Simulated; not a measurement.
A run for the program: R-CCSD(T)/aug-cc-pVQZ on HF (SMILES F).

Input:
```yaml
crystal:
  periodic: [false, false, false]
  atoms:
    - {symbol: F, position_ang: [-0.14212797, -0.33611991, 2.93754820]}
    - {symbol: H, position_ang: [0.00303350, -0.11431694, 2.04419509]}
basis:
  gaussian:
    orbitals: aug-cc-pVQZ
magnetization: {spin_polarized: false}
correlation: {method: ccsd_t, electrons: outside_noble_gas}
scf: {lower_state_search: off}
```

The head of its log:

```
WARN dft: RAYON_NUM_THREADS=2 ignored (pool sized by the plan → 2); use --threads N
Functional definition: HF
these checks for a lower state are left out or cut short: stability, starts, cluster_reference, orbital_swaps, neighbouring_geometries, increment
integrals: 0.21 GiB planned
773 factors; integrals over basis functions are off by at most 1.2e-3 eV
mean field: 0.18 GiB planned
mean field evaluation 1: about -2721.9991 eV, gradient 2.5e1 eV
mean field evaluation 2: about -2721.9991 eV, gradient 2.5e1 eV
mean field evaluation 4: about -2722.9735 eV, gradient 1.2e0 eV
mean field evaluation 8: about -2722.9785 eV, gradient 6.2e-5 eV
mean field -2722.97849886 eV, -100.0676141318 hartree, gradient 1.7e-6 eV, S^2 0.000000; 0 other end points of the search recorded, 0 dependent functions left out
1 core orbitals not correlated
reference -2722.97849886 eV, -100.0676141318 hartree; 4, 4 occupied and 121, 121 virtual orbitals, 773 factors
```

### Question
What total energy does the run end on?

### Answer
-100.3772 hartree (reference determinant -100.0676, T1 diagnostic 0.009).
